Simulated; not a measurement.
## How the smallest direct gap on the k points sampled of zinc-blende ZnTe moves with the method

No measured value is used here.

| level (code) | value (eV) |
|---|---|
| LDA | 1.05 |
| PBE | 1.28 |
| r²SCAN | 1.85 |
| dielectric-dependent PBE hybrid | 1.98 |
| Hartree–Fock | … |

### Question
Complete the blanks.

### Answer

- Hartree–Fock, value (eV): 8.48

At these levels the smallest gap is indirect and lower: Hartree–Fock 8.21 eV. Computed values are for a static lattice. Levels without +SOC have no spin–orbit coupling; where heavier elements are present it shifts gaps, mostly down, and can invert bands.  Values are at the measured cell. Cutoffs and k meshes differ between the levels. The program's density-functional and Hartree–Fock values are scalar-relativistic unless marked +SOC, with PAW data made under PBE.
